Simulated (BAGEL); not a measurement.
# C2H3F (SMILES C[C]F): CASSCF(6,4)/def2-TZVPP (density fitting with tzvpp-jkfit, 4 states averaged)

Aim: the energy change on altering one bond length of C2H3F at CASSCF(6,4)/def2-TZVPP (density fitting with tzvpp-jkfit, 4 states averaged), from 2 runs. 

The results are computed with BAGEL 1.2.2.

3 further runs of the same task are left out: 3 set aside as unsound or not needed.

### Step 1. The molecule

The species is C2H3F (6 atoms), meant as a triplet with charge 0. As SMILES, `C[C]F`. The shape is that of a GFN2-xTB optimisation.

Bond lengths: C1–C2 1.456 Å, C2–F3 1.336 Å, C1–H4 1.088 Å, C1–H5 1.099 Å, C1–H6 1.099 Å. Angles: C1–C2–F3 124.9°, C2–C1–H4 109.2°, C2–C1–H5 111.5°, C2–C1–H6 111.4°, H4–C1–H5 108.2°, H4–C1–H6 108.3°, H5–C1–H6 108.3°.

### Step 2. The energy at CASSCF(6,4)/def2-TZVPP (density fitting with tzvpp-jkfit, 4 states averaged)

File calc.json:

```json
{ "bagel" : [

{
  "title" : "molecule",
  "basis" : "tzvpp",
  "df_basis" : "tzvpp-jkfit",
  "geometry" : [
    { "atom" : "C", "xyz" : [    -0.62279704,     0.44427461,    -0.39648344 ] },
    { "atom" : "C", "xyz" : [     0.52761153,    -1.69096473,     0.90172061 ] },
    { "atom" : "F", "xyz" : [     2.91518601,    -1.76836791,     1.71925393 ] },
    { "atom" : "H", "xyz" : [    -2.59032319,     0.00729434,    -0.80228323 ] },
    { "atom" : "H", "xyz" : [     0.33546418,     0.84809019,    -2.19412321 ] },
    { "atom" : "H", "xyz" : [    -0.56514149,     2.15967350,     0.77193422 ] }
  ]
},

{
  "title" : "hf"
},

{
  "title" : "casscf",
  "nstate" : 4,
  "nact" : 4,
  "nclosed" : 9,
  "nspin" : 2,
  "maxiter" : 200,
  "natocc" : true
},

{
  "title" : "print",
  "file" : "orbitals.molden",
  "orbitals" : true
}

]}
```

Run with:

```bash
BAGEL_NUM_THREADS=1 BAGEL calc.json > calc.out
```

Output:

```text
* using 1 threads per process

  ===============================================================
  ===============================================================

  *** Geometry ***

  { "atom" : "C", "xyz" : [     -0.622797,      0.444275,     -0.396483 ] },
  { "atom" : "C", "xyz" : [      0.527612,     -1.690965,      0.901721 ] },
  { "atom" : "F", "xyz" : [      2.915186,     -1.768368,      1.719254 ] },
  { "atom" : "H", "xyz" : [     -2.590323,      0.007294,     -0.802283 ] },
  { "atom" : "H", "xyz" : [      0.335464,      0.848090,     -2.194123 ] },
  { "atom" : "H", "xyz" : [     -0.565141,      2.159673,      0.771934 ] },

  Number of auxiliary basis functions:      281

  Since a DF basis is specified, we compute 2- and 3-index integrals:
    o Being stored without compression. Storage requirement is 0.041 GB

[... 18 lines left out ...]
    * SCF iteration converged.
[... 1 line left out ...]
    * Permanent dipole moment:
[... 22 lines left out ...]
    * Second-order optimization converged. *

     guess   0:   closed 11..                 open ..11
     guess   1:   closed 1.1.                 open .1.1
     guess   2:   closed .11.                 open 1..1
     guess   3:   closed 1..1                 open .11.

  === FCI iteration ===

      0  0      -176.84757483     4.45e-03      0.00
      0  1      -176.54144689     5.70e-03      0.00
      0  2      -176.51889831     1.06e-05      0.00
[... 5 lines of this table left out ...]
      1  3 *    -176.47837716     2.87e-15      0.00

     * ci vector, state   0, <S^2> = 2.0000
       22aa    -0.8595488946
       2a2a    -0.5104621748

     * ci vector, state   1, <S^2> = 2.0000
       2a2a     0.8593026970
       22aa    -0.5106029160

     * ci vector, state   2, <S^2> = 2.0000
       a22a     0.9973218801
       2aa2    -0.0730940341

     * ci vector, state   3, <S^2> = 2.0000
       2aa2    -0.9973201004
       a22a    -0.0730895650

    * METHOD: CASSCF                               3.48

    * METHOD: PRINT                                0.03

  ===============================================================
```

Wall time 4.5 s (1 thread of Arm Neoverse V2, shared host).

The roots found:

| excited state | energy (eV) |
| --- | --- |
| 1 | 8.327 |
| 2 | 8.951 |
| 3 | 10.053 |

### Step 3. The distorted shape at the same level

File casscf.json:

```json
{ "bagel" : [

{
  "title" : "molecule",
  "basis" : "tzvpp",
  "df_basis" : "tzvpp-jkfit",
  "geometry" : [
    { "atom" : "C", "xyz" : [    -1.58103747,     0.04046848,     1.40111665 ] },
    { "atom" : "C", "xyz" : [    -0.43062890,    -2.09477086,     2.69932070 ] },
    { "atom" : "F", "xyz" : [     1.95694557,    -2.17217404,     3.51685402 ] },
    { "atom" : "H", "xyz" : [    -3.54856362,    -0.39651178,     0.99531686 ] },
    { "atom" : "H", "xyz" : [     0.33546418,     0.84809019,    -2.19412321 ] },
    { "atom" : "H", "xyz" : [    -1.52338193,     1.75586737,     2.56953431 ] }
  ]
},

{
  "title" : "hf"
},

{
  "title" : "casscf",
  "nstate" : 4,
  "nact" : 4,
  "nclosed" : 9,
  "nspin" : 2,
  "maxiter" : 200,
  "natocc" : true
},

{
  "title" : "print",
  "file" : "orbitals.molden",
  "orbitals" : true
}

]}
```

Run with:

```bash
BAGEL_NUM_THREADS=1 BAGEL casscf.json > casscf.out
```

Output:

```text
* using 1 threads per process

  ===============================================================
  ===============================================================

  *** Geometry ***

  { "atom" : "C", "xyz" : [     -1.581037,      0.040468,      1.401117 ] },
  { "atom" : "C", "xyz" : [     -0.430629,     -2.094771,      2.699321 ] },
  { "atom" : "F", "xyz" : [      1.956946,     -2.172174,      3.516854 ] },
  { "atom" : "H", "xyz" : [     -3.548564,     -0.396512,      0.995317 ] },
  { "atom" : "H", "xyz" : [      0.335464,      0.848090,     -2.194123 ] },
  { "atom" : "H", "xyz" : [     -1.523382,      1.755867,      2.569534 ] },

  Number of auxiliary basis functions:      281

  Since a DF basis is specified, we compute 2- and 3-index integrals:
    o Being stored without compression. Storage requirement is 0.041 GB

[... 18 lines left out ...]
    * SCF iteration converged.
[... 1 line left out ...]
    * Permanent dipole moment:
[... 22 lines left out ...]
    * Second-order optimization converged. *

     guess   0:   closed 1.1.                 open .1.1
     guess   1:   closed 11..                 open ..11
     guess   2:   closed 1..1                 open .11.
     guess   3:   closed .11.                 open 1..1

  === FCI iteration ===

      0  0      -176.71894646     2.58e-03      0.00
      0  1      -176.64234900     8.38e-04      0.00
      0  2      -176.50383169     8.31e-05      0.00
[... 5 lines of this table left out ...]
      1  3 *    -176.45054133     3.50e-15      0.00

     * ci vector, state   0, <S^2> = 2.0000
       2a2a     0.9976129674
       2aa2    -0.0522970410

     * ci vector, state   1, <S^2> = 2.0000
       22aa    -0.9989508483

     * ci vector, state   2, <S^2> = 2.0000
       2aa2    -0.9952546914
       a22a    -0.0726624073
       2a2a    -0.0551337053

     * ci vector, state   3, <S^2> = 2.0000
       a22a     0.9960455215
       2aa2    -0.0738846776

    * METHOD: CASSCF                               2.78

    * METHOD: PRINT                                0.03

  ===============================================================
```

Wall time 4.2 s (1 thread of Arm Neoverse V2, shared host).

The roots found:

| excited state | energy (eV) |
| --- | --- |
| 1 | 2.086 |
| 2 | 5.856 |
| 3 | 7.306 |

### Step 4. Outcome

At CASSCF(6,4)/def2-TZVPP (density fitting with tzvpp-jkfit, 4 states averaged):

```
                                                          quantity          value
                      first shape: energy of the lowest of 4 roots  -176.84783 Eh
    first shape: lowest excitation energy within this active space        8.33 eV
                  distorted shape: energy of the lowest of 4 roots  -176.71902 Eh
distorted shape: lowest excitation energy within this active space        2.09 eV
 energy change with the C1–H5 bond stretched from 1.099 to 2.198 Å       3.505 eV
```

In words: With the C1–H5 bond stretched from 1.099 to 2.198 Å the energy rises by 3.51 eV (338 kJ/mol). The first shape isn't relaxed at this level, so the change isn't measured from a minimum. The orbitals (first shape) are averaged over several states, so each root lies above its own optimum (it can stand above Hartree-Fock), and forces and dipoles share that bias. The basis has no diffuse functions, so Rydberg states are missing or pushed up, and the true lowest state may lie lower. The orbitals (distorted shape) are averaged over several states, so each root lies above its own optimum (it can stand above Hartree-Fock), and forces and dipoles share that bias.
